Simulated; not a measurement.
Rock-salt MgSe, treated with PBE0+SOC (PAW).

Numerical settings: plane-wave cutoff 460 eV, 8×8×8 k mesh, Fermi–Dirac smearing 0.01 eV, PAW data made under PBE.

The cell has the measured lattice: a = 5.4600 Å, b = 5.4600 Å, c = 5.4600 Å, α = 90.00°, β = 90.00°, γ = 90.00°.

Problem. Estimate the band gap and smallest direct gap on the k points sampled that the calculation returns.

Solution. 
- band gap: 3.20 eV (on the SCF k mesh) (indirect)
- smallest direct gap on the k points sampled: 4.07 eV

Note: cell and atoms aren't relaxed at this level (pressure 0.2 GPa).

Static lattice: no zero-point or thermal effects.

The program is an electronic-structure code.
